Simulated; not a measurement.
in.yaml

```yaml
crystal:
  periodic: [false, false, false]
  atoms:
    - {symbol: Cu, position_ang: [0.000000, 0.014661, 0.380674]}
    - {symbol: O, position_ang: [0.000000, -0.107274, -1.400192]}
    - {symbol: H, position_ang: [0.000000, 0.778503, -1.774019]}
basis:
  gaussian: {orbitals: 6-31G}
hamiltonian: {xc: r2scan}
correlation: {method: sc_nevpt2, electrons: valence, active_space: {window: {electrons: 2, orbitals: 2}}}
```

```sh
$ dft run in.yaml --threads 1 --pin off --events-out ev --progress --plain --max-ram 2393MiB
```

Question: What does the program do with this input?

Answer: Refused. The input was made wrong on purpose (active space on a functional), so the run isn't a sound calculation of what was asked.
```
Error: invalid value for `correlation.active_space`: it starts from restricted Hartree–Fock orbitals; set hamiltonian.xc: hf without magnetization.spin_polarized
```

The calculation behind this (3 atoms in its input) lasted 0.03 s of wall time on one thread of Arm Neoverse V2. The host was shared, and the program was a development build.
